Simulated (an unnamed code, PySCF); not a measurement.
Constitutional and geometric isomers with formula C4H8. All species are isolated molecules in the gas phase. One relaxed conformer stands for each flexible species; it need not be the lowest. Strings in code marks are SMILES.

Quantity: electronic energy of isomers of C4H8 relative to `C=C(C)C`, in kcal/mol. The restricted reference of `C=CCC` is unstable towards unrestricted orbitals.

Level 1: frozen-core CCSD(T)/6-31g // PBE0-D3(BJ)/def2-TZVP (unnamed code)
Level 2: BLYP/cc-pVTZ // PBE0-D3(BJ)/def2-TZVP (unnamed code)
Level 3: PBE-D3(BJ)/def2-TZVP // PBE0-D3(BJ)/def2-TZVP (PySCF)
Level 4: B3LYP/3-21G // PBE0-D3(BJ)/def2-TZVP (PySCF)

| species | level 1 | level 2 | level 3 | level 4 |
|---|---|---|---|---|
| `C=CCC` (C–C–C–C torsion 120°) | 3.84 | 3.42 | 4.11 | 3.05 |
| `C/C=C\C` | 2.56 | 1.39 | 1.63 | 1.39 |
| `CC1CC1` | 16.4 | 12.5 | 7.42 | 14.5 |
| `C/C=C/C` | 1.04 | 0.06 | 0.67 | 0.20 |
| `C1CCC1` | 15.0 | 13.9 | 7.88 | 9.38 |
